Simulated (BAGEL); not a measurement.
# C3HNO (cyanoketene): HF/STO-3G (density fitting with qzvpp-jkfit)

Aim: the vertical ionisation energy of C3HNO (cyanoketene) at HF/STO-3G (density fitting with qzvpp-jkfit), from 2 runs. 

The calculation is run with BAGEL 1.2.2.

1 further run of the same task is left out (set aside as unsound or not needed).

## Step 1: The structure to begin with

C3HNO: 6 atoms, total charge 0, spin state singlet. As SMILES, `N#CC=C=O`. Geometry: relaxed at GFN2-xTB.

Bond lengths: N1–C2 1.145 Å, C2–C3 1.405 Å, C3–C4 1.304 Å, C4–O5 1.154 Å, C3–H6 1.078 Å. Angles: N1–C2–C3 178.5°, C2–C3–C4 121.6°, C3–C4–O5 179.7°, C2–C3–H6 117.1°, C4–C3–H6 121.3°.

## Step 2: The energy at HF/STO-3G (density fitting with qzvpp-jkfit)

Contents of calc.json:

```json
{ "bagel" : [

{
  "title" : "molecule",
  "basis" : "sto-3g",
  "df_basis" : "qzvpp-jkfit",
  "angstrom" : true,
  "geometry" : [
    { "atom" : "N", "xyz" : [       0.319850,      -2.191310,       0.741300 ] },
    { "atom" : "C", "xyz" : [       0.290700,      -1.077520,       0.476500 ] },
    { "atom" : "C", "xyz" : [       0.281600,       0.295720,       0.177810 ] },
    { "atom" : "C", "xyz" : [      -0.571500,       0.806770,      -0.665180 ] },
    { "atom" : "O", "xyz" : [      -1.328460,       1.253510,      -1.412850 ] },
    { "atom" : "H", "xyz" : [       1.007820,       0.912820,       0.682410 ] }
  ]
},

{
  "title" : "hf"
},

{
  "title" : "print",
  "file" : "orbitals.molden",
  "orbitals" : true
}

]}
```

On the command line:

```
$ BAGEL_NUM_THREADS=1 BAGEL calc.json > calc.out
```

The log of the run:

```text
* using 1 threads per process

  ===============================================================
  ===============================================================

  *** Geometry ***

  { "atom" : "N", "xyz" : [      0.604429,     -4.140976,      1.400854 ] },
  { "atom" : "C", "xyz" : [      0.549343,     -2.036218,      0.900454 ] },
  { "atom" : "C", "xyz" : [      0.532147,      0.558830,      0.336012 ] },
  { "atom" : "C", "xyz" : [     -1.079978,      1.524574,     -1.257008 ] },
  { "atom" : "O", "xyz" : [     -2.510426,      2.368791,     -2.669900 ] },
  { "atom" : "H", "xyz" : [      1.904504,      1.724980,      1.289568 ] },

  Number of auxiliary basis functions:      397

  Since a DF basis is specified, we compute 2- and 3-index integrals:
    o Being stored without compression. Storage requirement is 0.002 GB

  Number of basis functions:       26
  Number of electrons      :       34

    * METHOD: MOLECULE                             0.09

  *** RHF ***

  === Nuclear Repulsion ===
   125.8504628739

      * DIIS with orbital gradients will be used.

  === RHF iteration (sto-3g) ===
      0       -240.05848496          0.03564614           0.01
      1       -240.11334128          0.03466725           0.01
      2       -240.27396047          0.00266730           0.01
      3       -240.27637835          0.00104133           0.01
      4       -240.27693520          0.00047611           0.01
      5       -240.27705081          0.00016172           0.01
      6       -240.27706736          0.00003188           0.01
      7       -240.27706786          0.00001070           0.01
      8       -240.27706790          0.00000557           0.01
      9       -240.27706790          0.00000128           0.01
     10       -240.27706790          0.00000090           0.01
     11       -240.27706791          0.00000049           0.01
     12       -240.27706791          0.00000015           0.01
     13       -240.27706791          0.00000005           0.01
     14       -240.27706791          0.00000002           0.01
     15       -240.27706791          0.00000001           0.01
    * SCF iteration converged.

    * Permanent dipole moment:
           (    0.008923,    -1.228379,     0.266551) a.u.

    * METHOD: HF                                   0.18

    * METHOD: PRINT                                0.00

  ===============================================================
```

Run time: 0.42 s. Hardware: 1 thread of Arm Neoverse V2, shared host; peak memory 0.08 GiB.

## Step 3: The doublet cation at the same level

Contents of hf.json:

```json
{ "bagel" : [

{
  "title" : "molecule",
  "basis" : "sto-3g",
  "df_basis" : "qzvpp-jkfit",
  "angstrom" : true,
  "geometry" : [
    { "atom" : "N", "xyz" : [    0.319850,   -2.191310,    0.741300 ] },
    { "atom" : "C", "xyz" : [    0.290700,   -1.077520,    0.476500 ] },
    { "atom" : "C", "xyz" : [    0.281600,    0.295720,    0.177810 ] },
    { "atom" : "C", "xyz" : [   -0.571500,    0.806770,   -0.665180 ] },
    { "atom" : "O", "xyz" : [   -1.328460,    1.253510,   -1.412850 ] },
    { "atom" : "H", "xyz" : [    1.007820,    0.912820,    0.682410 ] }
  ]
},
{ "title" : "uhf", "charge" : 1, "nopen" : 1 },
{ "title" : "print", "file" : "orbitals.molden", "orbitals" : true }

]}
```

On the command line:

```
$ BAGEL_NUM_THREADS=1 BAGEL hf.json > hf.out
```

The log of the run:

```text
* using 1 threads per process

  ===============================================================
  ===============================================================

  *** Geometry ***

  { "atom" : "N", "xyz" : [      0.604429,     -4.140976,      1.400854 ] },
  { "atom" : "C", "xyz" : [      0.549343,     -2.036218,      0.900454 ] },
  { "atom" : "C", "xyz" : [      0.532147,      0.558830,      0.336012 ] },
  { "atom" : "C", "xyz" : [     -1.079978,      1.524574,     -1.257008 ] },
  { "atom" : "O", "xyz" : [     -2.510426,      2.368791,     -2.669900 ] },
  { "atom" : "H", "xyz" : [      1.904504,      1.724980,      1.289568 ] },

  Number of auxiliary basis functions:      397

  Since a DF basis is specified, we compute 2- and 3-index integrals:
    o Being stored without compression. Storage requirement is 0.002 GB

  Number of basis functions:       26
  Number of electrons      :       34

    * METHOD: MOLECULE                             0.09

  *** Open-shell HF ***

  === Nuclear Repulsion ===
   125.8504628739

      * DIIS with orbital gradients will be used.

  === UHF iteration (sto-3g) ===
      0       -239.70171086          0.08393493           0.02
      1       -239.73031360          0.08921329           0.02
      2       -239.76535884          0.08196734           0.02
      3       -240.00873713          0.00302339           0.02
      4       -240.01191545          0.00204150           0.02
      5       -240.01416847          0.00110348           0.02
      6       -240.01565198          0.00109299           0.02
      7       -240.01761248          0.00098773           0.02
      8       -240.02209214          0.00046013           0.02
      9       -240.02306487          0.00017548           0.02
[... 20 lines of this table left out ...]
     30       -240.02393029          0.00000004           0.02
     31       -240.02393029          0.00000002           0.02
     32       -240.02393029          0.00000002           0.02
     33       -240.02393029          0.00000001           0.02
    * SCF iteration converged.

    * S^2 (UHF) is 1.1736

    * Permanent dipole moment:
           (    0.009170,    -1.772255,     0.383115) a.u.

    * METHOD: UHF                                  0.59

    * METHOD: PRINT                                0.00

  ===============================================================
```

Wall time 0.84 s (1 thread of Arm Neoverse V2, shared host); peak memory 0.08 GiB.

## Step 4: Summary of results

Level: HF/STO-3G (density fitting with qzvpp-jkfit).

| quantity | value |
| --- | --- |
| singlet C3HNO: total energy | -240.27707 Eh |
| singlet C3HNO: dipole moment | 3.19 D |
| singlet C3HNO: HOMO energy | -8.10 eV |
| singlet C3HNO: LUMO energy | 5.78 eV |
| singlet C3HNO: HOMO–LUMO gap | 13.88 eV |
| doublet cation: total energy | -240.02393 Eh |
| doublet cation: ⟨S²⟩ | 1.174 |
| vertical ionisation energy (to the doublet cation) | 6.888 eV |

**Reading.** Removing an electron at fixed nuclei costs 6.89 eV (665 kJ/mol). −ε(HOMO) before ionisation, 8.10 eV, is 1.21 eV above this ionisation energy. In a minimal basis such a difference can be off by several eV, whatever the method. ⟨S²⟩ (doublet cation) is 1.17 where a pure doublet has 0.75: the reference is spin-contaminated.
